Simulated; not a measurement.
in.yaml

```yaml
crystal:
  periodic: [false, false, false]
  atoms:
    - {symbol: Ti, position_ang: [0.000000, 0.000000, 0.953813]}
    - {symbol: Si, position_ang: [0.000000, 0.000000, -1.754187]}
    - {symbol: H, position_ang: [0.000000, 1.527869, 1.791296]}
    - {symbol: H, position_ang: [0.000000, -1.527869, 1.791296]}
basis:
  gaussian: {orbitals: def2-SVP}
magnetization: {spin_polarized: false, initial_magnetization: 4}
correlation: {method: fic_mrcisd_q, electrons: outside_noble_gas, active_space: {window: {electrons: 6, orbitals: 6}}}
```

```sh
$ dft run in.yaml --threads 1 --pin off --events-out ev --progress --plain --max-ram 2393MiB
```

Log:

```
622 factors; integrals over basis functions are off by at most 1.0e-3 eV
mean field evaluation 1: about -30966.5578 eV, gradient 2.2e1 eV
mean field evaluation 2: about -30966.6039 eV, gradient 2.2e1 eV
mean field evaluation 4: about -30970.9482 eV, gradient 5.7e0 eV
mean field evaluation 8: about -30971.4335 eV, gradient 9.9e-1 eV
mean field evaluation 16: about -30971.4949 eV, gradient 9.7e-5 eV
mean field evaluation 32: about -30971.3222 eV, gradient 1.1e-3 eV
mean field evaluation 64: about -30970.3633 eV, gradient 3.3e-5 eV
mean field evaluation 96: about -30971.3170 eV, gradient 9.7e-2 eV
mean field evaluation 128: about -30971.2964 eV, gradient 9.4e-1 eV
mean field evaluation 160: about -30970.5903 eV, gradient 1.5e0 eV
mean field evaluation 192: about -30971.4949 eV, gradient 7.4e-2 eV
mean field evaluation 224: about -30971.2055 eV, gradient 3.9e0 eV
mean field evaluation 256: about -30971.4938 eV, gradient 9.4e-2 eV
mean field evaluation 288: about -30966.4238 eV, gradient 1.7e1 eV
mean field evaluation 320: about -30971.3143 eV, gradient 1.4e-1 eV
mean field evaluation 352: about -30971.3222 eV, gradient 3.2e-5 eV
mean field evaluation 384: about -30971.4949 eV, gradient 8.6e-6 eV
mean field -30971.49491161 eV, -1138.1814447683 hartree, gradient 4.2e-6 eV, S^2 6.000000; 22 other end points of the search recorded, 0 dependent functions left out
reference -30971.49491161 eV, -1138.1814447683 hartree; 21, 17 occupied and 38, 42 virtual orbitals, 622 factors
state -30972.01545325 eV, -1138.2005743209 hartree
contracted CI cycle   1: correlation 0.00000000 eV, 0.0000000000 hartree, residual 1.32e1 eV
contracted CI cycle   2: correlation -3.62118979 eV, -0.1330762702 hartree, residual 2.56e0 eV
contracted CI cycle   3: correlation -3.80653629 eV, -0.1398876286 hartree, residual 1.11e0 eV
contracted CI cycle   4: correlation -3.84844902 eV, -0.1414278928 hartree, residual 5.19e-1 eV
contracted CI cycle   5: correlation -3.85763225 eV, -0.1417653703 hartree, residual 2.48e-1 eV
contracted CI cycle   6: correlation -3.85943502 eV, -0.1418316209 hartree, residual 1.10e-1 eV
contracted CI cycle   7: correlation -3.85985511 eV, -0.1418470589 hartree, residual 5.27e-2 eV
contracted CI cycle   8: correlation -3.85995053 eV, -0.1418505656 hartree, residual 3.01e-2 eV
contracted CI cycle   9: correlation -3.85997846 eV, -0.1418515919 hartree, residual 1.54e-2 eV
contracted CI cycle  10: correlation -3.85998592 eV, -0.1418518662 hartree, residual 8.11e-3 eV
contracted CI cycle  11: correlation -3.85998786 eV, -0.1418519374 hartree, residual 4.40e-3 eV
contracted CI cycle  12: correlation -3.85998844 eV, -0.1418519589 hartree, residual 2.26e-3 eV
contracted CI cycle  13: correlation -3.85998859 eV, -0.1418519644 hartree, residual 1.16e-3 eV
state -30972.01545325 eV, -1138.2005743209 hartree; corrected -30976.36503944 eV, -1138.3604186650 hartree
Total energy: -30976.36503944 eV, -1138.3604186650 hartree
```

Ran on 1 thread of Intel Xeon 6975P-C, shared host: 14 s wall, 0.22 GiB peak host memory.
